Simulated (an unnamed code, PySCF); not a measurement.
Molecule: CH7OSi2, charge 0, multiplicity 2. It need not be the lowest isomer of its formula. SMILES: C[SiH2]O[SiH2]
Coordinates optimised at B3LYP-D3(BJ)/def2-TZVP (unnamed code):
```
Si
O 1 1.6472
Si 2 1.6386 1 147.85
H 1 1.4827 2 108.75 3 75.60
H 1 1.4840 4 108.59 2 118.47
H 3 1.4881 2 107.88 1 167.94
H 3 1.4919 6 110.08 2 119.89
C 1 1.8609 4 110.76 5 121.90
H 8 1.0916 1 110.95 4 -179.79
H 8 1.0916 9 108.23 1 121.86
H 8 1.0928 9 108.12 10 116.89
```
Charge 0, spin multiplicity 2.


Quantity: enthalpy of formation at 298 K (from the atomisation energy, B3LYP-D3(BJ)/def2-TZVP harmonic zero-point and thermal terms from PySCF, and the atoms' enthalpies of formation in the G2/97 table, which holds older values for B and Si; no spin-orbit terms, and no core term in the frozen-core levels), in kcal/mol. Valence correlation only, unless marked. UHF or UKS for open shells. Spin-orbit coupling is left out. No relativistic terms. The coupled-cluster limit lacks core correlation, which all-electron functionals hold. CBS(X,Y): correlation extrapolated as X^-3; Hartree-Fock from the larger set.

```csv
level,program,enthalpy of formation at 298 K (kcal/mol)
HF/6-31G*,unnamed code,174.3
```

Q: Predict the CCSD(T)/CBS(cc-pV(T+d)Z,cc-pV(Q+d)Z) result (unnamed code).

A: -62.9 kcal/mol, so HF/6-31G* differs from it by 237.2 kcal/mol.
